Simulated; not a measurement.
CsCl-type TlCl

Level of theory: PBE (plane waves, PAW).

Settings: plane-wave cutoff 500 eV, 8×6×1 k mesh (along the axes of the cell as run), gaussian smearing 0.02 eV, scalar-relativistic PAW data made under PBE.

Cell: relaxed at this level.

```
Item                                 Result
--------------------------------  ---------
surface energy of the (110) face  0.11 J/m²
ionisation potential of the slab    5.70 eV
```

The slab of 12 atoms is relaxed and unreconstructed.

Spin–orbit coupling is not included; it can shift volumes and moduli of such heavy elements.

Computed values are for the static lattice.
